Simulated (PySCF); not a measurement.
Gas-phase reaction: 3 C4H6 (cyclic) ⇌ 2 C3H6 (propylene) + C6H6

Method: PySCF energies plus ideal-gas RRHO corrections (1 bar). 'Table' is the NASA 1993 thermochemical table (part measured, part estimated). † marks an energy on the PBE0/def2-TZVP geometry and frequencies; other levels use their own. MP2 freezes the core. 6-31G* has spherical d functions here. All species are closed-shell singlets. B3LYP is the form with VWN-RPA correlation. MP2 isn't extrapolated to the basis-set limit; its ΔH°(298 K) is -365.5 kJ in def2-SVP and -369.6 kJ in def2-TZVPP. The harmonic model lacks anharmonicity and excited electronic states, which grow with temperature; levels with a mode under 35 cm⁻¹ are left out. Internal rotation in C3H6 (propylene) is treated as a harmonic vibration of one conformer, which makes the entropy rough. The table's entry may be an old estimate for C4H6 (cyclic) (not checked at source).

| level | ΔH°(298 K), kJ | minus table | ΔG°(1800 K), kJ |
|---|---|---|---|
| table | -347.8 | - | -380.8 |
| B3LYP/6-31G* | -372.3 | -24.5 | -402.1 |
| BLYP/def2-TZVP† | -405.2 | -57.4 | -434.9 |
| HF/6-31G* | -386.3 | -38.5 | -419.3 |
| M06-2X/def2-TZVP† | -361.8 | -14.0 | -391.6 |
| MP2/def2-SVP† | -365.5 | -17.7 | -395.2 |
| MP2/def2-TZVPP† | -369.6 | -21.8 | -399.3 |
| PBE/def2-SVP | -336.4 | 11.4 | -363.5 |
| PBE0/def2-TZVP | -345.2 | 2.6 | -375.0 |
